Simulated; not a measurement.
Ta3Os: from a trial structure to a relaxed crystal

All numbers below come from DFT PBE, scalar-relativistic, plane waves, PAW. Cutoff 420 eV, Γ-centred k mesh, Gaussian smearing, no spin polarisation in the final step.

Ta3Os was placed on the TiAl3 (D0_22) structure type (I4/mmm, No. 139), with Os in place of Ti, Ta in place of Al, at a guessed volume.

```xyz
4
Lattice="-1.9588 1.9588 4.3756 1.9588 -1.9588 4.3756 1.9588 1.9588 -4.3756" Properties=species:S:1:pos:R:3 pbc="T T T"
Ta    0.0000    0.0000    4.3756
Ta    1.9588    0.0000    2.1878
Ta    0.0000    1.9588    2.1878
Os    0.0000    0.0000    0.0000
```

Cell and atoms relax at zero pressure; the relaxation can't lower the symmetry of the start. After a coarse first stage the cell is made exact in the group found at 0.06 Å.

Energies over the elements count from the elements' standard structures at the same level, with no empirical corrections.

Which crystal results?

It keeps I4/mmm (No. 139). The result has the TiAl3 (D0_22) structure. Conventional cell: a = 3.873 Å, c = 9.288 Å. Around Ta on Wyckoff site b (1 atom of the primitive cell) lie 4 Os at 2.74 Å and 8 Ta at 3.02 Å; Ta on Wyckoff site d (2 atoms of the primitive cell) has 4 Ta at 2.74 Å, 4 Os at 3.02 Å and 4 Ta at 3.02 Å; around Os lie 4 Ta at 2.74 Å and 8 Ta at 3.02 Å.

```xyz
4
Lattice="-1.9367 1.9367 4.6439 1.9367 -1.9367 4.6439 1.9367 1.9367 -4.6439" Properties=species:S:1:pos:R:3 pbc="T T T"
Ta    0.0000    0.0000    4.6439
Ta    1.9367    0.0000    2.3220
Ta    0.0000    1.9367    2.3220
Os    0.0000    0.0000    0.0000
```

What are its volume, energy, density and gap?

The volume per atom is 17.42 Å³ and the density is 17.47 g/cm³. The energy over the elements is -0.02 eV/atom and the gap on the 16×16×16 mesh is 0 eV (a metal).

The final run used a 16×16×16 mesh on its 4-atom cell and 0.10 eV smearing. For metals, differences of a few meV/atom aren't resolved. Spin–orbit coupling is left out. Symmetry constrained the relaxation, so the result can be a saddle point.

Cost: 3 runs of about 1.5 core-minutes in all, on Intel Xeon 6975P-C (Granite Rapids) (shared hosts).